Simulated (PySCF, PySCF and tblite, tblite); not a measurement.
**C₅H₈: a path driven as rotation about a bond, and NMR exchange**

Aim: the barrier and rate of rotation about a bond in C₅H₈ (`C=CC(=C)C`), and what it does to NMR lines.

Programs: PySCF 2.14.0 with density-fitted response routines of our own, and tblite 0.8.0. All values are computed, except where a source is named. Atoms count from 0 throughout.

## (1) The starting structure

13 atoms, charge 0, multiplicity 1; geometry from: force field or distance geometry start.

Bonds of the start (Å): C0–C1 1.33, C0–H5 1.10, C0–H6 1.08, C1–C2 1.46, C1–H7 1.10, C2–C3 1.34, C2–C4 1.52, C3–H8 1.08, C3–H9 1.08, C4–H10 1.10, C4–H11 1.09, C4–H12 1.10.

## (2) GFN2-xTB relaxation, start minimum

Job settings and geometry (Å):

```
{"job": {"xc": "GFN2-xTB", "basis": "xTB", "kind": "relax"}, "charge": 0, "multiplicity": 1}
C     -0.705700    -1.626700    -0.949800
C      0.361300    -0.892700    -0.646000
C      0.390000     0.321000     0.156200
C      1.543600     0.960500     0.381100
C     -0.912500     0.870700     0.703900
H     -1.721200    -1.359200    -0.633200
H     -0.611400    -2.521200    -1.550700
H      1.336000    -1.244000    -1.000400
H      1.589600     1.863200     0.976500
H      2.486600     0.579100     0.014400
H     -1.607800     1.109100    -0.118900
H     -0.760000     1.790000     1.271700
H     -1.392900     0.150800     1.377500
```

On the command line:

```sh
OMP_NUM_THREADS=1 python ens_run.py task.json out
```

One launch serves the whole session.

Output:

```text
step      E/eV     max force
  0    -400.58064    0.635
  1    -400.59602    0.293
  2    -400.60230    0.295
  3    -400.60623    0.164
  4    -400.60795    0.099
  5    -400.60925    0.092
  6    -400.61024    0.095
  7    -400.61083    0.059
  8    -400.61106    0.054
  9    -400.61120    0.043
 10    -400.61135    0.038
 11    -400.61155    0.032
 12    -400.61171    0.033
 13    -400.61186    0.033
 14    -400.61205    0.040
 15    -400.61227    0.035
 16    -400.61243    0.030
 17    -400.61251    0.018
 18    -400.61255    0.021
 19    -400.61258    0.016
 20    -400.61261    0.012
 21    -400.61263    0.011
 22    -400.61264    0.012
 23    -400.61267    0.012
 24    -400.61269    0.009
 25    -400.61270    0.008
 26    -400.61270    0.005
 27    -400.61271    0.006
 28    -400.61271    0.005
 29    -400.61271    0.005
 30    -400.61272    0.003
```

Relaxing gained 0.032 eV and moved the atoms by 0.03 Å on average (rms).

## (3) Relaxed scan, rotation

Job settings and geometry (Å):

```
{"job": {"xc": "GFN2-xTB", "basis": "xTB", "coordinate": [["t", [0, 1, 2, 3], 0.25], ["t", [0, 1, 2, 4], 0.25], ["t", [7, 1, 2, 3], 0.25], ["t", [7, 1, 2, 4], 0.25]], "kind": "drive"}, "charge": 0, "multiplicity": 1}
C     -0.712739    -1.603968    -0.938562
C      0.365667    -0.891461    -0.633897
C      0.387099     0.331790     0.157269
C      1.540805     0.955598     0.392105
C     -0.912368     0.857242     0.689489
H     -1.702110    -1.329045    -0.615478
H     -0.642572    -2.500708    -1.530672
H      1.334534    -1.220177    -0.989041
H      1.592383     1.861096     0.972548
H      2.476170     0.580617     0.011586
H     -1.597761     1.069860    -0.129672
H     -0.753260     1.770280     1.257053
H     -1.380237     0.119361     1.339546
```

Output:

```text
point  coordinate     E/eV
  0    -75.200     -400.59756
  1    -60.400     -400.55851
  2    -45.400     -400.50770
  3    -30.300     -400.46853
  4    -15.100     -400.44093
  5      0.100     -400.43779
  6     15.300     -400.45872
  7     30.400     -400.49599
  8     45.300     -400.53342
  9     60.100     -400.55293
 10     75.000     -400.55638
 11     90.000     -400.55551
```

The highest point is number 5, 3.7 kcal/mol above the first.

## (4) Nudged elastic band, leg 1

The job, as its differences from that of step 3:

```diff
@@ -1,2 +1,2 @@
-{"job": {"xc": "GFN2-xTB", "basis": "xTB", "coordinate": [["t", [0, 1, 2, 3], 0.25], ["t", [0, 1, 2, 4], 0.25], ["t", [7, 1, 2, 3], 0.25], ["t", [7, 1, 2, 4], 0.25]], "kind": "drive"}, "charge": 0, "multiplicity": 1}
+{"job": {"xc": "GFN2-xTB", "basis": "xTB", "kind": "neb"}, "charge": 0, "multiplicity": 1}
 C     -0.712739    -1.603968    -0.938562
```

Output:

```text
image   E - E0 / eV
  0       0.0000
  1       0.0616
  2       0.1484
  3       0.1726
  4       0.1072
  5       0.0607
  6       0.0544
```

The highest point is number 3, 4.0 kcal/mol above the first.

## (5) Saddle search, leg 1

Job settings and geometry (Å):

```
{"job": {"xc": "GFN2-xTB", "basis": "xTB", "kind": "saddle"}, "charge": 0, "multiplicity": 1}
C     -0.387024    -1.413427    -1.396300
C      0.160318    -1.093071    -0.238557
C      0.292947     0.294565     0.256328
C      1.338522     1.049499    -0.038442
C     -0.843702     0.762657     1.115970
H     -0.759655    -0.658939    -2.069604
H     -0.487137    -2.435736    -1.720188
H      0.523413    -1.864218     0.431131
H      1.434407     2.056279     0.332598
H      2.140885     0.687177    -0.658455
H     -1.763946     0.776637     0.532098
H     -0.655488     1.760645     1.503276
H     -0.993541     0.077931     1.950145
```

Output:

```text
step      E/eV     max force
  0    -400.44012   0.0200
  1    -400.43712   0.0767
  2    -400.43903   0.0258
  3    -400.43791   0.0199
  4    -400.43692   0.0436
  5    -400.43744   0.0075
  6    -400.43703   0.0078
  7    -400.43685   0.0162
  8    -400.43686   0.0024
lowest wavenumbers (cm-1): -105.2 140.2 247.8 278.1 390.1 540.9
```

Point group C1; 1 imaginary mode, 105i cm⁻¹, carried by C0, H5, H7, C1. Steps downhill from it reached both ends.

## (6) DFT refinement, start: B3LYP-D3(BJ)/def2-SVP

Job settings and geometry (Å):

```
{"job": {"xc": "B3LYP", "basis": "def2-SVP", "kind": "refine"}, "charge": 0, "multiplicity": 1}
C     -0.712739    -1.603968    -0.938562
C      0.365667    -0.891461    -0.633897
C      0.387099     0.331790     0.157269
C      1.540805     0.955598     0.392105
C     -0.912368     0.857242     0.689489
H     -1.702110    -1.329045    -0.615478
H     -0.642572    -2.500708    -1.530672
H      1.334534    -1.220177    -0.989041
H      1.592383     1.861096     0.972548
H      2.476170     0.580617     0.011586
H     -1.597761     1.069860    -0.129672
H     -0.753260     1.770280     1.257053
H     -1.380237     0.119361     1.339546
```

Output:

```text
step      E/eV     max force
  0     -5311.26184   0.6227
  1     -5311.31360   0.1039
  2     -5311.31385   0.0037
```

Wall time 15 s (1 thread of INTEL XEON PLATINUM 8581C at 2.10GHz, shared host); peak memory 0.55 GiB.

Gain 0.052 eV; displacement 0.02 Å root mean square.

DFT refinement, saddle of leg 1: B3LYP-D3(BJ)/def2-SVP:

Job settings and geometry (Å):

```
{"job": {"xc": "B3LYP", "basis": "def2-SVP", "kind": "refine"}, "charge": 0, "multiplicity": 1}
C     -0.441146    -1.410509    -1.370249
C      0.192248    -1.089575    -0.257460
C      0.309282     0.293859     0.255006
C      1.371695     1.042479     0.007700
C     -0.854882     0.764260     1.075216
H     -0.904518    -0.660684    -1.990857
H     -0.517518    -2.428647    -1.713363
H      0.654661    -1.856427     0.353407
H      1.458990     2.047631     0.385126
H      2.193687     0.679255    -0.585733
H     -1.766623     0.728192     0.479774
H     -0.699066     1.780904     1.426787
H     -0.996808     0.109263     1.934645
```

Output:

```text
step      E/eV     max force
  0     -5310.95682   0.6837
  1     -5311.01127   0.1515
  2     -5311.01407   0.0352
  3     -5311.01405   0.0082
```

Wall time 20 s (1 thread of INTEL XEON PLATINUM 8581C at 2.10GHz, shared host); peak memory 0.54 GiB.

Relaxing gained 0.057 eV and moved the atoms by 0.06 Å on average (rms).

**DFT refinement, end: B3LYP-D3(BJ)/def2-SVP**

Job settings and geometry (Å):

```
{"job": {"xc": "B3LYP", "basis": "def2-SVP", "kind": "refine"}, "charge": 0, "multiplicity": 1}
C      0.066975    -1.473931    -1.516242
C     -0.236662    -1.007321    -0.311810
C      0.080351     0.322752     0.206671
C      1.009059     1.115436    -0.321570
C     -0.711099     0.733511     1.414548
H      0.592264    -0.882649    -2.246638
H     -0.207439    -2.469600    -1.820830
H     -0.792810    -1.638555     0.371034
H      1.217829     2.089598     0.086949
H      1.600398     0.820885    -1.170410
H     -1.777853     0.699447     1.194901
H     -0.450510     1.740111     1.730613
H     -0.518858     0.047608     2.239511
```

Output:

```text
step      E/eV     max force
  0     -5311.10246   0.6429
  1     -5311.15994   0.1728
  2     -5311.16530   0.2420
  3     -5311.16459   0.1231
  4     -5311.16618   0.1604
  5     -5311.16750   0.0960
  6     -5311.16843   0.0571
  7     -5311.16893   0.0621
  8     -5311.16935   0.0280
  9     -5311.16945   0.0322
 10     -5311.16948   0.0146
```

Wall time 58 s (1 thread of INTEL XEON PLATINUM 8581C at 2.10GHz, shared host); peak memory 0.55 GiB.

The energy fell by 0.067 eV, and the atoms moved 0.15 Å (root mean square).

## (7) Shieldings, start: B3LYP/pcSseg-1 in chloroform

Job settings and geometry (Å):

```
{"job": {"kind": "nmr", "xc": "B3LYP", "basis": "pcSseg-1", "solvent": "chloroform", "pop": false}, "charge": 0, "multiplicity": 1}
C     -0.716619    -1.619570    -0.947589
C      0.371093    -0.896576    -0.638101
C      0.389579     0.336603     0.159907
C      1.558287     0.963449     0.394962
C     -0.915484     0.865785     0.695274
H     -1.718927    -1.336194    -0.616118
H     -0.637339    -2.528300    -1.549307
H      1.348866    -1.233874    -1.000895
H      1.607274     1.882669     0.984520
H      2.500629     0.571350     0.001878
H     -1.621382     1.080870    -0.124372
H     -0.766275     1.789265     1.271950
H     -1.404089     0.125009     1.350163
```

Output:

```text
coarse grid: 10392 points
cycle   1  E = -195.2116657595  dE =  3.277e-01  |g| = 3.918e-01  |ddm| = 3.172e+00
cycle   2  E = -195.2092945021  dE =  2.371e-03  |g| = 4.085e-01  |ddm| = 6.944e-01
cycle   3  E = -195.2547285319  dE = -4.543e-02  |g| = 1.685e-02  |ddm| = 3.548e-01
cycle   4  E = -195.2547604596  dE = -3.193e-05  |g| = 1.246e-02  |ddm| = 2.475e-02
cycle   5  E = -195.2547977699  dE = -3.731e-05  |g| = 3.075e-03  |ddm| = 1.115e-02
cycle   6  E = -195.2547997993  dE = -2.029e-06  |g| = 1.205e-03  |ddm| = 2.930e-03
final grid: 99016 points
cycle   7  E = -195.2970328074  dE = -3.011e-05  |g| = 5.940e-03  |ddm| = 3.072e-02
cycle   8  E = -195.2970302112  dE =  2.596e-06  |g| = 6.809e-03  |ddm| = 9.522e-03
cycle   9  E = -195.2970418215  dE = -1.161e-05  |g| = 8.127e-04  |ddm| = 4.987e-03
cycle  10  E = -195.2970419864  dE = -1.649e-07  |g| = 1.780e-04  |ddm| = 7.515e-04
cycle  11  E = -195.2970419941  dE = -7.638e-09  |g| = 5.756e-05  |ddm| = 1.808e-04
cycle  12  E = -195.2970419949  dE = -8.354e-10  |g| = 1.204e-05  |ddm| = 5.179e-05
converged SCF energy = -195.2970419949

GIAO shielding tensors (ppm)
atom      isotropic    diamagn.    paramagn.     s11        s22        s33       span
  0 C       58.288     255.764    -197.476    -48.967     62.156    161.675    210.642
  1 C       29.892     253.814    -223.922    -84.546     38.349    135.874    220.420
  2 C       25.777     258.907    -233.130    -92.513     15.113    154.732    247.244
  3 C       53.826     253.254    -199.428    -45.669     72.673    134.474    180.143
  4 C      159.190     247.223     -88.033    148.297    150.759    178.515     30.218
  5 H       26.001      32.403      -6.402     23.458     24.675     29.870      6.413
  6 H       26.012      28.853      -2.841     24.341     24.994     28.702      4.361
  7 H       24.809      32.267      -7.458     22.925     23.328     28.175      5.250
  8 H       26.021      30.681      -4.660     23.483     24.822     29.758      6.274
  9 H       26.124      31.183      -5.059     23.554     25.034     29.784      6.230
 10 H       29.392      30.149      -0.757     25.808     27.904     34.463      8.655
 11 H       29.517      29.839      -0.322     25.788     28.775     33.988      8.199
 12 H       29.393      30.150      -0.757     25.812     27.900     34.467      8.655
```

It took 7.6 s on 1 thread of INTEL XEON PLATINUM 8581C at 2.10GHz, shared host; peak memory 0.69 GiB.

Key values: HOMO -6.49 eV, LUMO -0.98 eV; dipole 0.34 D.

[end of part 1 of 2]

Hardware for the timed runs behind this: one thread of Intel Xeon Platinum 8581C. The machines were shared with other jobs.
